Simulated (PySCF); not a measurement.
One of the candidates below gave these computed data.

All candidates are C5H7N.

- UV, first state: lowest singlet excitation: 6.23 eV (199 nm, f = 0.371) [TDDFT CAM-B3LYP/def2-SVPD]
- Dipole: 4.18 D [CAM-B3LYP/def2-SVPD]
- Triplet: lowest triplet excitation (Tamm–Dancoff): 3.72 eV [TDA CAM-B3LYP/def2-SVPD]
- Polarisability: 65.2 au [CAM-B3LYP/def2-SVPD]
- Rotational structure: rotational constants A, B, C: 4.343, 3.420, 1.960 GHz [GFN2-xTB]

The electronic properties come from PySCF, for the isolated species, density fitting. Levels stand in brackets. Geometry: GFN2-xTB; no solvent, vibrations or thermal averaging.

**Question.** Which candidate is it?
A. `N#CCC1CC1`
B. `C/C=C(/C)C#N`
C. `[H]/N=C/C=C\C=C`

**Answer.** B. It is `C/C=C(/C)C#N`. Numbering: `[CH3:1]/[CH:2]=[C:3](/[CH3:4])[C:5]#[N:6]`. Its formula, C5H7N, gives 3 degrees of unsaturation: 0 rings and 3 π bonds in the structure found. The optimised geometry has point group Cs and is an asymmetric top.

The others, at the same levels:
- `N#CCC1CC1` fails: its computed lowest singlet excitation is 7.87 eV (158 nm, f = 0.000) (against 6.23 eV), lowest triplet excitation (Tamm–Dancoff) is 6.53 eV (against 3.72 eV) and static isotropic polarisability is 59.4 au (against 65.2 au).
- `[H]/N=C/C=C\C=C` fails: its computed lowest singlet excitation is 4.52 eV (274 nm, f = 0.001) (against 6.23 eV), lowest triplet excitation (Tamm–Dancoff) is 2.75 eV (against 3.72 eV) and static isotropic polarisability is 79.8 au (against 65.2 au).

Each candidate is one conformer, not necessarily the lowest. Dipoles, sizes and rotational constants follow the conformer. The torsions of the flexible species, by atom-mapped SMILES:
- `[N:1]#[C:2][CH2:3][CH:4]1[CH2:5][CH2:6]1`: C2–C3–C4–C5 85°
- `[H]/[N:6]=[CH:5]/[CH:4]=[CH:3]\[CH:2]=[CH2:1]`: C1–C2–C3–C4 180°, C3–C4–C5–N6 180°

Time and hardware: 3 timed runs behind this (TDDFT CAM-B3LYP/def2-SVPD; inputs of 13 atoms) needed 17 to 22 s of wall time each, on one thread (processor not recorded).
